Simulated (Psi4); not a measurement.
# C2HNa (SMILES C#[C][Na]) at PBE/aug-pcseg-2 (sweep point 3)

What is the vertical ionisation energy of C2HNa at PBE/aug-pcseg-2 (sweep point 3)? 

The calculation is run with Psi4 1.11.

## (1) The molecule

The species is C2HNa (4 atoms), typed as a singlet with charge 0. As SMILES, `C#[C][Na]`. The coordinates come from a PBE0-D4/def2-TZVP relaxation.

Bond lengths: C1–C2 1.222 Å, C2–Na3 2.213 Å, C1–H4 1.067 Å. Angles: C1–C2–Na3 180.0°, C2–C1–H4 180.0°.

## (2) The energy at PBE/aug-pcseg-2 (sweep point 3)

job.py reads:

```python
import psi4

psi4.set_memory(1600000000)
psi4.set_num_threads(1)
psi4.core.set_output_file('run.log', False)

m = psi4.geometry("""
0 1
C     -0.068600     0.869500    -0.131400
C      0.043900    -0.335200     0.040400
Na     0.247400    -2.516600     0.351600
H     -0.167300     1.921800    -0.281000
units angstrom
symmetry c1
""")

psi4.set_options(dict(basis='aug-pcseg-2', reference='rks', puream=True, scf_type='pk', dft_radial_points=99, dft_spherical_points=590))

E, wfn = psi4.energy("pbe", molecule=m, return_wfn=True)
print(f'pbe energy: {E:.10f} Eh')
```

Started as:

```
$ python job.py
```

run.log, shortened:

```text
[...]
  Running in c1 symmetry.
[...]
  Nuclear repulsion =   47.193384111832209
[...]
  Multiplicity = 1
[...]
  Nalpha       = 12
  Nbeta        = 12
[...]
    Number of basis functions: 143
[...]
   @RKS iter   1:  -238.37181259104230   -1.99334e-01   6.15603e-03 ADIIS/DIIS
[...]
   @RKS iter   9:  -238.84280652945068   -4.08743e-08   2.56180e-07 DIIS
[...]
    Orbital Energies [Eh]
    ---------------------
    Doubly Occupied:
       1A    -37.909161     2A     -9.802222     3A     -9.794218
       4A     -2.080176     5A     -1.056632     6A     -1.056632
       7A     -1.052319     8A     -0.586765     9A     -0.412379
      10A     -0.208316    11A     -0.178244    12A     -0.178244
[...]
  @RKS Final Energy:  -238.84280652945068
   => Energetics <=
    Nuclear Repulsion Energy =             47.1933841118322093
    One-Electron Energy =                -425.3248992671365727
    Two-Electron Energy =                 164.6843570669766450
    DFT Exchange-Correlation Energy =     -25.3956484411229440
    Empirical Dispersion Energy =           0.0000000000000000
    VV10 Nonlocal Energy =                  0.0000000000000000
    Total Energy =                       -238.8428065294506837
[...]
 Multipole Moments:
 ------------------------------------------------------------------------------------
     Multipole            Electronic (a.u.)      Nuclear  (a.u.)        Total (a.u.)
 ------------------------------------------------------------------------------------
 L = 1.  Multiply by 2.5417464519 to convert [e a0] to [Debye]
 Dipole X            :          0.6546353           -0.3884536            0.2661817
 Dipole Y            :         -7.0135717            4.1574887           -2.8560829
 Dipole Z            :          1.0002759           -0.5925617            0.4077143
 Magnitude           :                                                    2.8972907
[...]
```

Standard output:

```text
pbe energy: -238.8428065295 Eh
```

It took 43 s on 1 thread of AMD EPYC 7R43 (Zen 3), shared host; peak memory 1.1 GiB.

## (3) The doublet cation

calc.py reads:

```python
import psi4

psi4.set_memory(1600000000)
psi4.set_num_threads(1)
psi4.set_output_file('output.dat', False)

mol = psi4.geometry("""
1 2
C     -0.068600     0.869500    -0.131400
C      0.043900    -0.335200     0.040400
Na     0.247400    -2.516600     0.351600
H     -0.167300     1.921800    -0.281000
symmetry c1
""")

options = {'basis': 'aug-pcseg-2', 'reference': 'uks', 'puream': True, 'scf_type': 'pk', 'dft_radial_points': 99, 'dft_spherical_points': 590, 'maxiter': 150}
psi4.set_options(options)

e_tot, wfn = psi4.energy("pbe", return_wfn=True)
print(f'total energy {e_tot:.8f} hartree = {e_tot * 27.211386:.5f} eV')
for k, v in sorted(psi4.core.scalar_variables().items()):
    print(f'{k:45s} {v:18.10f}')
```

Started as:

```
$ python calc.py
```

output.dat, shortened:

```text
[...]
  Running in c1 symmetry.
[...]
  Nuclear repulsion =   47.193384111832209
[...]
  Multiplicity = 2
[...]
  Nalpha       = 12
  Nbeta        = 11
[...]
    Number of basis functions: 143
[...]
   @UKS iter   1:  -238.35036173610843   -1.77884e-01   3.95245e-03 DIIS/ADIIS
[...]
   @UKS iter  10:  -238.53005677398954   -3.64108e-08   4.59355e-07 DIIS
[...]
   @S^2 Observed:                7.524429013E-01
[...]
    Orbital Energies [Eh]
    ---------------------
    Alpha Occupied:
       1A    -38.106791     2A    -10.143897     3A    -10.122039
       4A     -2.276536     5A     -1.252773     6A     -1.252526
       7A     -1.250264     8A     -0.933722     9A     -0.709317
      10A     -0.524536    11A     -0.493516    12A     -0.484860
    Alpha Virtual:
      13A     -0.246570    14A     -0.218723    15A     -0.210355
      16A     -0.129819    17A     -0.128432    18A     -0.124965
      19A     -0.121048    20A     -0.077721    21A     -0.073144
      22A     -0.072704    23A     -0.062645    24A     -0.057600
      25A     -0.057378    26A     -0.049134    27A     -0.047966
[...]
  @UKS Final Energy:  -238.53005677398954
   => Energetics <=
    Nuclear Repulsion Energy =             47.1933841118322093
    One-Electron Energy =                -418.9987678508696263
    Two-Electron Energy =                 158.4399549795284372
    DFT Exchange-Correlation Energy =     -25.1646280144805488
    Empirical Dispersion Energy =           0.0000000000000000
    VV10 Nonlocal Energy =                  0.0000000000000000
    Total Energy =                       -238.5300567739895428
[...]
 Multipole Moments:
 ------------------------------------------------------------------------------------
     Multipole            Electronic (a.u.)      Nuclear  (a.u.)        Total (a.u.)
 ------------------------------------------------------------------------------------
 L = 1.  Multiply by 2.5417464519 to convert [e a0] to [Debye]
 Dipole X            :          0.4609988           -0.3884536            0.0725452
 Dipole Y            :         -4.9343276            4.1574887           -0.7768388
 Dipole Z            :          0.7032241           -0.5925617            0.1106624
 Magnitude           :                                                    0.7880276
[...]
```

The script printed:

```text
total energy -238.53005677 hartree = -6490.73345 eV
CURRENT ENERGY                                   -238.5300567740
CURRENT REFERENCE ENERGY                         -238.5300567740
DD SOLVATION ENERGY                                 0.0000000000
DFT FUNCTIONAL TOTAL ENERGY                      -238.5300567740
DFT TOTAL ENERGY                                 -238.5300567740
DFT VV10 ENERGY                                     0.0000000000
DFT XC ENERGY                                     -25.1646280145
GRID ELECTRONS ALPHA                               12.0000000362
GRID ELECTRONS BETA                                11.0000000349
GRID ELECTRONS TOTAL                               23.0000000711
NUCLEAR REPULSION ENERGY                           47.1933841118
ONE-ELECTRON ENERGY                              -418.9987678509
PCM POLARIZATION ENERGY                             0.0000000000
PE ENERGY                                           0.0000000000
SCF ITERATION ENERGY                             -238.5300567740
SCF ITERATIONS                                     10.0000000000
SCF TOTAL ENERGY                                 -238.5300567740
TWO-ELECTRON ENERGY                               158.4399549795
XC GRID RADIAL POINTS                              99.0000000000
XC GRID SPHERICAL POINTS                          590.0000000000
XC GRID TOTAL POINTS                           227142.0000000000
```

It took 60 s on 1 thread of AMD EPYC 7R43 (Zen 3), shared host; peak memory 1.1 GiB.

## (4) Outcome

Level: PBE/aug-pcseg-2 (sweep point 3).

| quantity | value |
| --- | --- |
| singlet C2HNa: total energy | -238.84281 Eh |
| singlet C2HNa: dipole moment | 7.36 D |
| singlet C2HNa: HOMO energy | -4.85 eV |
| singlet C2HNa: LUMO energy | -2.01 eV |
| singlet C2HNa: HOMO–LUMO gap | 2.84 eV |
| doublet cation: total energy | -238.53006 Eh |
| doublet cation: HOMO energy (highest over α and β) | -12.88 eV |
| doublet cation: LUMO energy (lowest over α and β) | -12.30 eV |
| doublet cation: ⟨S²⟩ | 0.752 |
| vertical ionisation energy (to the doublet cation) | 8.510 eV |

In words: Removing an electron at fixed nuclei costs 8.51 eV (196 kcal/mol). The negative HOMO energy of the first species, 4.85 eV, lies 3.66 eV below that difference.
